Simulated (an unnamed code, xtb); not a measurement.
PBE-D3(BJ) against CCSD(T) for [CH3]+, multiplicity 1. Each level is taken at its own relaxed geometries (xtb for GFN1-xTB, GFN2-xTB; the unnamed code for the rest; where no basis is named, def2-TZVP; correlated levels with the program's default frozen cores; DFT functionals carry a dispersion term only where D3 is named; B3LYP without a tag has the VWN-RPA local term).

The structure compared is the lowest at CCSD(T) among those that both levels reach and that pass the checks made (modes over 15 cm⁻¹, clear bonding, no singlet with degenerate open orbitals and, where defined, T1 under 0.022 for singlets or 0.03 for open shells and <S²> within 0.1 of the pure value). Its geometry at PBE-D3(BJ):

```xyz
4

C      0.0000     0.0000     0.0000
H      1.0781    -0.2233     0.0090
H     -0.7324    -0.8221    -0.0115
H     -0.3457     1.0454     0.0025
```
Charge +1, spin multiplicity 1.

```tsv
quantity	GFN1-xTB	GFN2-xTB	B3LYP/6-31G*	HF/6-31G*	HF	PBE-D3(BJ)	MP2	CCSD(T)
mean C–H bond (Å)	1.091	1.103	1.095	1.078	1.080	1.101	1.089	[?]
highest mode (cm⁻¹)	3064	2880	3266	3472	3383	3145	3290	[?]
harmonic zero-point energy (kcal/mol)	17.90	17.02	19.84	21.16	20.74	19.08	20.00	[?]
```

**Question.** Estimate the withheld CCSD(T) values from the levels shown.

**Answer.** 
- mean C–H bond (Å), CCSD(T): 1.093
- highest mode (cm⁻¹), CCSD(T): 3236
- harmonic zero-point energy (kcal/mol), CCSD(T): 19.69

PBE-D3(BJ) − CCSD(T): mean C–H bond (Å) +0.009; highest mode (cm⁻¹) -91; harmonic zero-point energy (kcal/mol) -0.61.

The ab initio and DFT runs are restricted. Only some starts were tried; other isomers or loose complexes may lie lower. Modes are matched by rank, not by symmetry. 

CCSD(T) is a level with limits of its own, so these are differences from it and not errors. Differences are taken before rounding.
Bonds are judged by distance (1.2 times the sum of covalent radii, 1.32 for bridging hydrogen, 1.5 where pieces are held stiffly; atoms across a flat four-ring of two O, N, S or halogen bridges, and doubly bridged s-block atoms, are not joined).
